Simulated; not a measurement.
Molecule: ethoxy(difluoro)borane, C₂H₅BF₂O (charge 0, singlet). 
Geometry from a B3LYP-D3(BJ)/def2-TZVP optimisation:
```
C
H 1 1.0897
H 1 1.0915 2 108.42
O 1 1.4385 2 105.71 3 -117.54
B 4 1.3392 1 122.40 2 146.61
F 5 1.3262 4 119.60 1 178.76
F 5 1.3350 6 117.54 4 -179.85
C 1 1.5143 2 111.06 3 122.30
H 8 1.0905 1 110.63 2 60.59
H 8 1.0913 9 108.64 1 -121.96
H 8 1.0918 9 108.48 10 -117.34
```


Quantity: enthalpy of formation at 298 K (from the atomisation energy, B3LYP-D3(BJ)/def2-TZVP harmonic zero-point and thermal terms from the program, and the atoms' enthalpies of formation in the G2/97 table, which holds older values for B and Si; no spin-orbit terms, and no core term in the frozen-core levels), in eV. Correlated levels leave the core frozen unless marked. Open shells are spin-unrestricted. Spin-orbit coupling is left out. No relativistic terms. The coupled-cluster limit lacks core correlation, which all-electron functionals hold. Basis-set limits of correlation are two-point, X^-3; Hartree-Fock from the larger set.

```tsv
level	program	enthalpy of formation at 298 K (eV)	minus last row
SVWN5/def2-TZVPD	unnamed code	-18.69	-7.40
revPBE-D4/def2-TZVPD	unnamed code + dftd4	-10.91	0.38
SCS-MP2/cc-pVTZ	unnamed code	-10.88	0.41
CCSD/cc-pVTZ	unnamed code	-9.50	1.79
CCSD/CBS(cc-pVTZ,cc-pVQZ)	unnamed code	-10.50	0.79
CCSD(T)/6-31G*	unnamed code	-7.94	3.35
CCSD(T)/CBS(aug-cc-pVTZ,aug-cc-pVQZ)	unnamed code	-11.29	0.00
```
